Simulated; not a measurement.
The same path of CH6Si + ClH (10 atoms, charge 0, multiplicity 1) was run twice with different band settings. Lost on the way: Si1–H2, H6–Cl7. Made: Si1–Cl7, H2–H6.

Method: RKS PBE-D4/def2-SVP.

Relaxed end points:

```xyz
10
Properties=species:S:1:pos:R:3
Si -0.837 -0.545 -0.256
H 0.173 -1.085 -1.249
H -1.752 -1.688 0.097
H -1.634 0.515 -0.965
C 0.054 0.143 1.255
H 1.350 0.312 -1.786
Cl 1.925 1.483 -1.787
H 0.610 -0.656 1.786
H -0.666 0.596 1.967
H 0.776 0.924 0.940
```

```xyz
10
Properties=species:S:1:pos:R:3
Si -1.055 0.403 -0.345
H 2.221 -1.795 -1.162
H -1.612 -0.931 -0.754
H -2.182 1.379 -0.159
C -0.004 0.271 1.204
H 1.878 -1.162 -1.432
Cl 0.124 1.107 -1.927
H 0.813 -0.464 1.061
H -0.629 -0.060 2.060
H 0.445 1.252 1.456
```

Common settings: movable images 5; spring 5.0 eV/Å²; start path through a guess of the saddle point; force threshold 0.05 eV/Å; iteration limit 60; end points relaxed.

| run | climbing image | optimiser |
| --- | --- | --- |
| 1 | yes | quadratic models (default) |
| 2 | from the first iteration | lbfgs |

Q: What does each run give, and how far can it be trusted?

A: Run 1: converged after 31 iterations, highest image 1.352 eV above the first end. Neighbouring images differ by up to 1.5 eV, so the band resolves the path poorly. A vibrational analysis at the climbing image gives one clearly imaginary mode, 870i cm⁻¹: a first-order saddle point.
Run 2: converged after 56 iterations, highest image 1.401 eV above the first end. Neighbouring images differ by up to 1.3 eV, so the band resolves the path poorly. The order of the stationary point at the top wasn't checked.
The orbitals stay closed-shell, which can raise the energy where a bond breaks towards radicals; this wasn't checked here.

Wall times: PBE-D4/def2-SVP relaxation (2 runs, 10 atoms), 13 to 14 s each; PBE-D4/def2-SVP vibrational analysis, 47 s; PBE-D4/def2-SVP path search (2 runs, 10 atoms), 2.7 to 5.2 min each. They ran on 2 threads of Arm Neoverse V1. Launch command: `dft run input.yaml --threads 2 --pin off --max-ram 3072MiB --backend cpu --events-out ev --progress --plain --runs-dir out`. This isn't a like-for-like benchmark. The hosts were shared, and the program was a development build.
